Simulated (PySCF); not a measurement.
A species of formula C5H10S has this rotational fingerprint, computed with PBE0/def2-SVPD in PySCF (dipole) on a GFN2-xTB geometry, gas phase:

```
Rotational constants : A = 7493, B = 1633, C = 1435 MHz
Dipole components    : |μa| = 2.22 D, |μb| = 0.45 D, |μc| = 0.19 D
Inertial defect      : -24.76 u·Å²
κ                    : -0.93
```

Task: Which candidate fits, each taken in the one conformer that was computed?
A. `CC(C)(C)C=S`
B. `[CH3:1][S:2][CH:3]1[CH2:4][CH2:5][CH2:6]1` with C1–S2–C3–C4 177°, S2–C3–C4–C5 -131°, C3–C4–C5–C6 12°, C4–C5–C6–C3 -12°, S2–C3–C6–C5 130°
C. `[CH3:1][S:2][CH2:3][CH:4]1[CH2:5][CH2:6]1` with C1–S2–C3–C4 -67°, S2–C3–C4–C5 168°
D. `[CH3:1][S:2][C@@H:3]1[CH2:4][C@@H:5]1[CH3:6]` with C1–S2–C3–C4 157°
E. `[CH3:1][C@@H:2]1[CH2:3][CH2:4][C@H:5]1[SH:6]` with C4–C5–S6–H -73°, C1–C2–C3–C4 -133°, C2–C3–C4–C5 13°, C3–C4–C5–S6 -131°, C1–C2–C5–C4 134°
F. `[CH3:1][CH2:2][CH:3]1[CH2:4][S:5][CH2:6]1` with C1–C2–C3–C4 -179°, C2–C3–C4–S5 135°, C3–C4–S5–C6 -11°, C4–S5–C6–C3 11°, C2–C3–C6–S5 -134°

Result: F. It is CCC1CSC1, a near-prolate asymmetric top, point group C1. The candidates at the same level (rigid rotor, commonest isotopes):

```
            SMILES  A (MHz)  B (MHz)  C (MHz)  μa (D)  μb (D)  μc (D)  Δ (u·Å²)  point group                        rotor
          CSC1CCC1     6513     1796     1548    0.64    1.45    0.83    -32.61           C1  near-prolate asymmetric top
          CSCC1CC1     5982     1681     1422    1.43    1.02    0.51    -29.66           C1               asymmetric top
CS[C@@H]1C[C@@H]1C     4585     2078     1743    0.58    0.81    1.39    -63.55           C1               asymmetric top
          CCC1CSC1     7493     1633     1435    2.22    0.45    0.19    -24.76           C1  near-prolate asymmetric top
 C[C@@H]1CC[C@H]1S     4318     2125     1575    1.33    0.77    0.84    -34.10           C1               asymmetric top
       CC(C)(C)C=S     4498     1817     1802    2.63    0.49    0.01   -110.15      near Cs                            –
```

`CSCC1CC1` has A 20 % too low; `CC(C)(C)C=S` has A 40 % too low; `C[C@@H]1CC[C@H]1S` has A 42 % too low; `CS[C@@H]1C[C@@H]1C` has A 39 % too low; `CSC1CCC1` has A 13 % too low. No structure here is proved a minimum.

Time and hardware: 6 timed runs behind this (TDDFT PBE0/def2-SVPD; inputs of 16 atoms) took 26 to 75 s of wall time each (median 35 s), on one thread of various Arm Neoverse and Intel Xeon processors (where recorded). Some hosts were shared with other jobs.
